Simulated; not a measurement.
Pulling on the Be1–H2 bond in BeH (multiplicity 2 held). Energies count from the point at 1.347 Å.


U- levels take the lowest unrestricted solution at each point, which mixes spins at long bonds. Full CI gives the lowest state of the spin. Curves can end on different states.

Correlated levels freeze the cores.

Programs: an electronic-structure code. Each number belongs to the level named beside it.

The comparison value is 48.76 kcal/mol (FCI/cc-pVTZ). Full CI is exact for the correlated electrons in its own basis alone.

### Question
Order these levels by the size of their error in the energy at R = 5.390 Å, against full CI in the same basis, smallest first: U-HF/cc-pVTZ, U-CCSD/cc-pVTZ, U-MP2/cc-pVTZ. Give each level's value less the comparison value.

### Answer
U-CCSD/cc-pVTZ (-0.45 kcal/mol), U-HF/cc-pVTZ (1.09 kcal/mol), U-MP2/cc-pVTZ (6.42 kcal/mol)

Doubts at one or more of the structures used: T1 above 0.05 (U-CCSD/cc-pVTZ).
